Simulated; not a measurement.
Rock-salt MgSe, treated with r²SCAN-D4 (plane waves, PAW).

Settings: plane-wave cutoff 500 eV, 12×12×12 k mesh, gaussian smearing 0.02 eV, scalar-relativistic PAW data made under PBE.

Cell (relaxed at this level):

```cif
data_Mg4Se4
_chemical_formula_sum 'Mg4 Se4'
_space_group_name_H-M_alt 'Fm-3m'
_space_group_IT_number 225
_space_group_name_Hall '-F 4 2 3'
_cell_length_a 5.45082
_cell_length_b 5.45082
_cell_length_c 5.45082
_cell_angle_alpha 90.000
_cell_angle_beta 90.000
_cell_angle_gamma 90.000
loop_
_atom_site_label
_atom_site_type_symbol
_atom_site_symmetry_multiplicity
_atom_site_Wyckoff_symbol
_atom_site_fract_x
_atom_site_fract_y
_atom_site_fract_z
_atom_site_occupancy
Mg1 Mg 4 a 0.00000 0.00000 0.00000 1
Se1 Se 4 b 0.50000 0.50000 0.50000 1
```
(The calculation used a cell of 2 atoms; values per cell refer to that cell.)

**Question.** Predict the band gap.

**Answer.** 
- band gap: 2.50 eV (on the SCF k mesh)

Spin–orbit coupling is not included.

The computed numbers hold no vibrational or temperature effects.

Cost on a shared machine: roughly 14 core-seconds.

The program is a quantum-chemistry and plane-wave code.
